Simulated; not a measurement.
# Strength of the C–C bond: C3H5F3 → C2H2F3 + CH3

Species: C3H5F3 (1,1,1-trifluoropropane) `CCC(F)(F)F`, singlet; C2H2F3 `[CH2]C(F)(F)F`, doublet; CH3 (methyl radical) `[CH3]`, doublet. 

Shapes, held fixed at every level: PBE0-D4/def2-TZVP. Programs: an electronic-structure code. The zero-point and thermal change to 298 K, harmonic and unscaled (PBE0-D4/def2-TZVP), is -28.2 kJ/mol.

```json
{"level": "HF/def2-SVP", "kind": "Hartree–Fock", "ΔH(298 K) (kJ/mol)": "+270.9", "less CCSD(T)/CBS estimate": "-124.0", "core time (sum over the molecules)": "–"}
{"level": "SPW92/def2-TZVPP", "kind": "LDA", "ΔH(298 K) (kJ/mol)": "+464.2", "less CCSD(T)/CBS estimate": "+69.3", "core time (sum over the molecules)": "11 s"}
{"level": "PBE0-D4/def2-TZVPP", "kind": "global hybrid", "ΔH(298 K) (kJ/mol)": "+383.4", "less CCSD(T)/CBS estimate": "-11.5", "core time (sum over the molecules)": "23 s"}
{"level": "r2SCAN0-D4/def2-TZVPP", "kind": "global hybrid", "ΔH(298 K) (kJ/mol)": "+357.0", "less CCSD(T)/CBS estimate": "-37.9", "core time (sum over the molecules)": "42 s"}
{"level": "wB97M-V/def2-TZVPP", "kind": "range-separated hybrid", "ΔH(298 K) (kJ/mol)": "+395.8", "less CCSD(T)/CBS estimate": "+0.9", "core time (sum over the molecules)": "79 s"}
{"level": "CCSD(T)/def2-TZVPP", "kind": "coupled cluster or CI", "ΔH(298 K) (kJ/mol)": "+386.1", "less CCSD(T)/CBS estimate": "-8.8", "core time (sum over the molecules)": "23 min"}
{"level": "CCSD(T)/CBS estimate", "kind": "coupled cluster or CI", "ΔH(298 K) (kJ/mol)": "+394.9", "less CCSD(T)/CBS estimate": "0.0", "core time (sum over the molecules)": "25 min"}
```

The highest level, CCSD(T)/CBS estimate, gives ΔH(298 K) = +394.9 kJ/mol; the levels span +270.9 to +464.2. The column of differences is taken from that level and isn't an error. Hartree–Fock misses the correlation of the pair that is broken and comes out low. No measured value is set beside it here. Open shells run unrestricted unless RO is named. The CBS estimate extrapolates MP2 from def2-TZVPP and def2-QZVPP and adds CCSD(T) − MP2 in the triple-zeta set, cores frozen. Core time is wall time times threads, on shared x86 and Arm servers, and rough.

Cost: 21 of the runs behind this (inputs of 4 to 11 atoms) took 0.25 s to 5.7 min of wall time each (median 3.8 s), on 2 to 4 threads of AMD EPYC 7R13 (where recorded), plus one NVIDIA H100 GPU for 2 of the runs. Of these: PBE0-D4/def2-TZVPP single point (3 runs), 0.35 to 3.8 s each on 2 to 4 threads; PBE0-D4/def2-TZVP vibrational analysis (3 runs), 3.1 s to 2.1 min each on 2 to 4 threads, plus one NVIDIA H100 GPU for one of the runs. This isn't a like-for-like benchmark. Some hosts and some GPUs were shared with other jobs. The program was a development build.
